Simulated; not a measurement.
Two isomers of C2H4OS: A = `C=C(O)S`, B = `C1OCS1`.

Program: an electronic-structure code. Geometries: PBE0-D4/def2-TZVP. ΔE: electronic, gas phase. CBS: MP2 limit from def2 TZ/QZ plus the TZ coupled-cluster correction, frozen cores. DFT in def2-TZVPP. B3LYP here is the variant with VWN-RPA as its local correlation; programs differ in this. One conformer a species, not always the lowest.

Question: Which is lower in electronic energy at CCSD(T)/CBS, and by how much? (An estimate is asked.)

Answer: The calculation gave: A, by 16.3 kcal/mol.

Question: Give E(B) − E(A) in kcal/mol with CCSD(T)/def2-TZVPP, CCSD(T)/def2-SVP, B3LYP-D4, PBE-D4, LDA (SPW92), B3LYP, BLYP-D4. (Estimate.)

Answer: The calculation gave: CCSD(T)/def2-TZVPP 15.7, CCSD(T)/def2-SVP 17.2, B3LYP-D4 18.3, PBE-D4 16.9, LDA (SPW92) 16.9, B3LYP 18.2, BLYP-D4 20.0. None reverses the order clearly.

Question: Does the order hold for the free energy at 298.15 K (harmonic terms from PBE0-D4)? (An estimate is asked.)

Answer: The calculation gave: Yes: G(B) − G(A) = +19.2 kcal/mol, for one conformer each.

Largest T1 diagnostic: 0.012.

From BLYP to BHLYP (50 % exact exchange), in def2-TZVPP and without D4, E(B) − E(A) moves by −3.8 kcal/mol. At CCSD(T), def2-SVP lies +0.9 kcal/mol from the extrapolated value and def2-TZVPP −0.6 kcal/mol.

Wall times of runs on species here (8 atoms): BLYP-D4/def2-TZVPP single point (2 runs), 1.4 to 2.2 s each; PBE0-D4/def2-TZVP vibrational analysis (2 runs), 35 s to 1.7 min each. They ran on 2 threads of Arm Neoverse V1 or Intel Xeon Platinum 8581C. The hosts were shared with other jobs. The program was a development build.
